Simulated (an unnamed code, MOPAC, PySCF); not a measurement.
Quantity: redistribution energy (mixed species minus the weighted end members), in kcal/mol, for 25 gas-phase cases. Each level is set beside frozen-core CCSD(T)/cc-pVTZ (unnamed code) at the same geometry; that level has limits of its own, so these are differences and not errors against nature. The cases were drawn at random from main-group species without core potentials whose T1 diagnostic is under 0.02 (0.04 for open shells) and whose DFT solution showed no instability where it was tested. HF, MP2 and DFT values come from PySCF or the unnamed code, semi-empirical ones (differences of heats of formation) from MOPAC.

```csv
case,reference level,PBE-D3(BJ)/def2-TZVP
1 of 3 F replaced by Cl of `[F][Al]([F])[F]`,0.03,-0.14
3 of 4 SH replaced by H of `[SH][Ge]([SH])([SH])[SH]`,2.13,2.25
2 of 3 SiH3 replaced by SH of `[SiH3]B([SiH3])[SiH3]`,-5.16,-5.80
1 of 3 NH2 replaced by SH of `NB(N)N`,-2.88,-2.47
1 of 3 F replaced by SH of `[F][Al]([F])[F]`,-0.96,-1.37
2 of 3 F replaced by SH of `[F][Ga]([F])[F]`,-1.78,-2.84
1 of 3 NH2 replaced by H of `[NH2][Ga]([NH2])[NH2]`,-3.34,-3.93
1 of 3 SiH3 replaced by H of `[SiH3][Ga]([SiH3])[SiH3]`,0.94,0.77
1 of 3 Br replaced by NH2 of `BrB(Br)Br`,-10.2,-9.46
1 of 4 SH replaced by H of `[SH][Ge]([SH])([SH])[SH]`,1.46,1.33
2 of 3 Br replaced by H of `BrB(Br)Br`,-3.71,-3.83
1 of 3 Br replaced by OH of `[Br][Ga]([Br])[Br]`,-0.57,-0.69
1 of 4 F replaced by SH of `F[Si](F)(F)F`,1.75,1.01
2 of 3 F replaced by SiH3 of `FB(F)F`,7.90,6.78
2 of 3 F replaced by NH2 of `[F][Ga]([F])[F]`,-4.47,-4.85
1 of 3 NH2 replaced by SH of `[NH2][Al]([NH2])[NH2]`,-1.06,-0.77
1 of 3 F replaced by Cl of `[F][Ga]([F])[F]`,-0.26,-0.61
1 of 3 Br replaced by NH2 of `[Br][Al]([Br])[Br]`,-4.07,-3.65
2 of 3 NH2 replaced by SH of `NB(N)N`,-3.27,-2.81
3 of 4 F replaced by SH of `F[Si](F)(F)F`,2.29,1.44
2 of 3 SiH3 replaced by H of `[SiH3][Ga]([SiH3])[SiH3]`,0.93,0.76
1 of 3 Cl replaced by OH of `[Cl][Ga]([Cl])[Cl]`,-0.71,-0.80
1 of 3 CH3 replaced by SH of `[CH3][Ga]([CH3])[CH3]`,-3.56,-3.88
1 of 3 F replaced by NH2 of `[F][Ga]([F])[F]`,-4.73,-5.03
2 of 3 Br replaced by NH2 of `[Br][Al]([Br])[Br]`,-4.12,-3.69
```

Question: How far do PBE and the other levels lie from the reference level over this set, and where does PBE do worst and best?

Answer: 
```csv
level,cases,mean signed difference,mean absolute difference,largest
B3LYP-D3(BJ)/def2-TZVP,11,+0.01,0.39,-0.68
PBE-D3(BJ)/def2-TZVP,25,-0.19,0.42,-1.12
PBE0-D4/def2-TZVP,5,+0.02,0.32,-0.41
TPSSh-D3(BJ)/def2-TZVP,4,-0.48,0.48,-0.57
ωB97X-D3(BJ)/def2-TZVP,4,-0.21,0.21,-0.26
frozen-core MP2/cc-pVTZ,25,+0.27,0.30,+0.92
B3LYP/3-21G,25,-2.34,2.44,-7.13
B3LYP/6-311+G**,9,-0.88,0.98,-2.38
B3LYP/6-31G*,25,-1.06,1.06,-2.41
B3LYP/LANL2DZ,20,-0.83,1.26,-4.11
BP86/6-31G*,25,-1.00,1.00,-2.59
M06-2X/6-31G*,25,-0.75,0.75,-2.03
PBE/6-31G*,25,-1.02,1.02,-2.38
SVWN5/6-31G*,25,-0.99,1.06,-2.25
frozen-core MP2/6-31G*,25,-0.44,0.63,-1.97
HF/3-21G,25,-1.44,2.07,-5.00
HF/6-31G*,25,-0.71,0.90,-2.20
HF/STO-3G,25,-0.88,1.62,-6.35
HF/cc-pVTZ,25,-0.46,0.59,-1.80
AM1,25,+0.23,3.83,+13.9
PM3,25,-0.89,4.49,+15.0
PM6,25,-2.32,2.72,-17.9
PM7,25,-2.43,3.33,-8.65
```
PBE-D3(BJ)/def2-TZVP lies farthest off for 2 of 3 F replaced by SiH3 of `FB(F)F` (-1.12 kcal/mol); 2 of 3 F replaced by SH of `[F][Ga]([F])[F]` (-1.07 kcal/mol); 3 of 4 F replaced by SH of `F[Si](F)(F)F` (-0.85 kcal/mol). It lies closest for 1 of 3 Cl replaced by OH of `[Cl][Ga]([Cl])[Cl]` (-0.08 kcal/mol); 2 of 3 Br replaced by H of `BrB(Br)Br` (-0.12 kcal/mol); 3 of 4 SH replaced by H of `[SH][Ge]([SH])([SH])[SH]` (+0.12 kcal/mol).
